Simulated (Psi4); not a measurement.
# CH4AlCl (SMILES [CH3][AlH][Cl]): revPBE/aug-cc-pVDZ

Aim: the vertical singlet–triplet gap of CH4AlCl at revPBE/aug-cc-pVDZ, from 2 runs. 

Program for the calculation: Psi4 1.11.

1 further run of the same task is left out (set aside as unsound or not needed).

### 1 The system as given

CH4AlCl: 7 atoms, total charge 0, spin state singlet. As SMILES, `[CH3][AlH][Cl]`. The coordinates come from a PBE0-D4/def2-TZVP relaxation.

Bond lengths: C1–Al2 1.938 Å, Al2–Cl3 2.105 Å, C1–H4 1.095 Å, C1–H5 1.091 Å, C1–H6 1.095 Å, Al2–H7 1.579 Å. Angles: C1–Al2–Cl3 119.4°, C1–Al2–H7 124.6°, Cl3–Al2–H7 116.1°, Al2–C1–H4 110.5°, Al2–C1–H5 112.6°, Al2–C1–H6 110.6°, H4–C1–H5 108.2°, H4–C1–H6 106.4°, H5–C1–H6 108.2°.

### 2 Energy and gradient at revPBE/aug-cc-pVDZ

Input file input.inp:

```
memory 1600 MB

molecule {
  C     -0.712200     0.523000    -0.285500
  Al     0.857100    -0.506700     0.197600
  Cl     0.695700    -2.008100     1.663900
  H     -0.538800     1.590300    -0.112400
  H     -1.598400     0.225700     0.277700
  H     -0.932100     0.413800    -1.352500
  H      2.289900    -0.306000    -0.434600
  symmetry c1
  no_reorient
  no_com
}

set globals {
  basis                aug-cc-pVDZ
  puream               true
  e_convergence        1e-09
  d_convergence        1e-08
  scf_type             pk
  dft_radial_points    99
  dft_spherical_points 590
}

energy_value = gradient("revpbe")
print_variables()
```

Launch:

```sh
$ psi4 input.inp input.out -n 1
```

input.out:

```text
[...]
  Running in c1 symmetry.
[...]
  Nuclear repulsion =  125.578319224039177
[...]
  Multiplicity = 1
[...]
  Nalpha       = 20
  Nbeta        = 20
[...]
    Number of basis functions: 113
[...]
   @RKS iter   1:  -742.59151978208115   -9.63508e-02   8.22737e-03 DIIS/ADIIS
[...]
   @RKS iter  12:  -743.06274850392504   -3.41061e-12   4.57235e-09 DIIS
[...]
    Orbital Energies [Eh]
    ---------------------
    Doubly Occupied:
       1A   -100.676620     2A    -55.441068     3A     -9.895347
       4A     -9.165615     5A     -6.979838     6A     -6.976224
       7A     -6.974730     8A     -3.965869     9A     -2.569111
      10A     -2.563062    11A     -2.558781    12A     -0.734104
      13A     -0.628162    14A     -0.382770    15A     -0.364427
      16A     -0.362357    17A     -0.304076    18A     -0.293922
      19A     -0.291122    20A     -0.254262
[...]
  @RKS Final Energy:  -743.06274850392504
   => Energetics <=
    Nuclear Repulsion Energy =            125.5783192240391770
    One-Electron Energy =               -1276.2096368241041091
    Two-Electron Energy =                 461.2591051000621292
    DFT Exchange-Correlation Energy =     -53.6905360039222757
    Empirical Dispersion Energy =           0.0000000000000000
    VV10 Nonlocal Energy =                  0.0000000000000000
    Total Energy =                       -743.0627485039250359
[...]
 Multipole Moments:
 ------------------------------------------------------------------------------------
     Multipole            Electronic (a.u.)      Nuclear  (a.u.)        Total (a.u.)
 ------------------------------------------------------------------------------------
 L = 1.  Multiply by 2.5417464519 to convert [e a0] to [Debye]
 Dipole X            :        -34.0914632           33.8574671           -0.2339961
 Dipole Y            :         67.9327251          -67.3933028            0.5394222
 Dipole Z            :        -52.4427456           52.0058299           -0.4369158
 Magnitude           :                                                    0.7325476
[...]
  -Total Gradient:
     Atom            X                  Y                   Z
    ------   -----------------  -----------------  -----------------
       1       -0.000108485037     0.000505469388    -0.000590203532
       2       -0.004572876663    -0.006663173332     0.007706438833
       3        0.001056395165     0.012707314515    -0.012300706462
       4       -0.001351407320    -0.009413252820    -0.001369530854
       5        0.008158739127     0.002452523908    -0.004893399209
       6        0.002030821860     0.000810304372     0.009436737193
       7       -0.005215610866    -0.000392876445     0.002005515156
[...]
```

Run time: 38 s. Hardware: 1 thread of Intel Xeon 6975P-C (Granite Rapids), shared host; peak memory 0.73 GiB.

### 3 The triplet, same level

Input file run.py:

```python
import numpy as np
from ase.calculators.psi4 import Psi4
from ase import Atoms

mol = Atoms(['C', 'Al', 'Cl', 'H', 'H', 'H', 'H'], positions=[
    [-0.712200, 0.523000, -0.285500],
    [0.857100, -0.506700, 0.197600],
    [0.695700, -2.008100, 1.663900],
    [-0.538800, 1.590300, -0.112400],
    [-1.598400, 0.225700, 0.277700],
    [-0.932100, 0.413800, -1.352500],
    [2.289900, -0.306000, -0.434600],
])
calc = Psi4(atoms=mol, method='revpbe', basis='aug-cc-pVDZ', memory='1600MB', num_threads=1, charge=0, multiplicity=3, label='psi4-calc', reference='uks')
calc.psi4.set_options({'puream': True, 'e_convergence': 1e-09, 'd_convergence': 1e-08, 'scf_type': 'pk', 'dft_radial_points': 99, 'dft_spherical_points': 590, 'maxiter': 200})
mol.calc = calc

forces = mol.get_forces()
print(f'energy: {mol.get_potential_energy():.6f} eV')
print('forces / eV A^-1')
print(np.round(forces, 5))
```

Launch:

```sh
$ python run.py
```

psi4-calc.dat:

```text
[...]
  Running in c1 symmetry.
[...]
  Nuclear repulsion =  125.578319224039163
[...]
  Multiplicity = 3
[...]
  Nalpha       = 21
  Nbeta        = 19
[...]
    Number of basis functions: 113
[...]
   @UKS iter   1:  -742.27460134721355    2.20568e-01   8.54606e-03 ADIIS/DIIS
[...]
   @UKS iter  16:  -742.88764664552264   -1.10276e-11   6.52440e-09 DIIS
[...]
   @S^2 Observed:                2.002927071E+00
[...]
    Orbital Energies [Eh]
    ---------------------
    Alpha Occupied:
       1A   -100.704251     2A    -55.428008     3A     -9.949121
       4A     -9.192271     5A     -7.006773     6A     -7.005131
       7A     -7.000230     8A     -3.956325     9A     -2.554653
      10A     -2.554507    11A     -2.553871    12A     -0.757753
      13A     -0.669591    14A     -0.411189    15A     -0.399848
      16A     -0.392905    17A     -0.338069    18A     -0.332019
      19A     -0.305112    20A     -0.302258    21A     -0.095073
    Alpha Virtual:
      22A     -0.056896    23A     -0.021668    24A     -0.005139
      25A     -0.000399    26A      0.000574    27A      0.020810
[...]
  @UKS Final Energy:  -742.88764664552264
   => Energetics <=
    Nuclear Repulsion Energy =            125.5783192240391628
    One-Electron Energy =               -1275.4053118025126423
    Two-Electron Energy =                 460.5523419102454454
    DFT Exchange-Correlation Energy =     -53.6129959772946307
    Empirical Dispersion Energy =           0.0000000000000000
    VV10 Nonlocal Energy =                  0.0000000000000000
    Total Energy =                       -742.8876466455226364
[...]
 Multipole Moments:
 ------------------------------------------------------------------------------------
     Multipole            Electronic (a.u.)      Nuclear  (a.u.)        Total (a.u.)
 ------------------------------------------------------------------------------------
 L = 1.  Multiply by 2.5417464519 to convert [e a0] to [Debye]
 Dipole X            :          2.4648106           -3.0946823           -0.6298717
 Dipole Y            :         -5.3697878            5.9623888            0.5926010
 Dipole Z            :          4.2955522           -4.6563575           -0.3608053
 Magnitude           :                                                    0.9370671
[...]
  -Total Gradient:
     Atom            X                  Y                   Z
    ------   -----------------  -----------------  -----------------
       1        0.032651753284    -0.031822313753     0.019690639256
       2       -0.013803141241     0.005753274807    -0.000976943645
       3        0.001865843714     0.019874476876    -0.019341626012
       4       -0.006552358800    -0.006453871995    -0.005648751613
       5        0.002037986516     0.009876760584    -0.010041197097
       6       -0.002187760047     0.006743630196     0.008293648866
       7       -0.014014807433    -0.003965417905     0.008018879951
[...]
```

The script printed:

```text
energy: -20215.002526 eV
forces / eV A^-1
[[-1.67902  1.63637 -1.01253]
 [ 0.70979 -0.29585  0.05024]
 [-0.09595 -1.02199  0.99459]
 [ 0.33694  0.33187  0.29047]
 [-0.1048  -0.50788  0.51634]
 [ 0.1125  -0.34677 -0.42648]
 [ 0.72067  0.20391 -0.41235]]
```

Wall time 54 s (1 thread of Intel Xeon 6975P-C (Granite Rapids), shared host); peak memory 0.77 GiB.

### 4 Summary of results

At revPBE/aug-cc-pVDZ:

| quantity | value |
| --- | --- |
| singlet: total energy | -743.06275 Eh |
| singlet: dipole moment | 1.86 D |
| singlet: HOMO energy | -6.92 eV |
| singlet: LUMO energy | -1.91 eV |
| singlet: HOMO–LUMO gap | 5.01 eV |
| singlet: largest force on an atom | 0.911 eV/Å |
| triplet: total energy | -742.88765 Eh |
| triplet: dipole moment | 2.38 D |
| triplet: HOMO energy (highest over α and β) | -2.59 eV |
| triplet: ⟨S²⟩ | 2.003 |
| triplet: largest force on an atom | 2.554 eV/Å |
| vertical energy of the triplet above the singlet | 4.765 eV |

**Reading.** At this shape the triplet lies 4.76 eV (460 kJ/mol) above the singlet. The largest force (singlet) is 0.91 eV/Å: the shape isn't a stationary point for this species at this level.
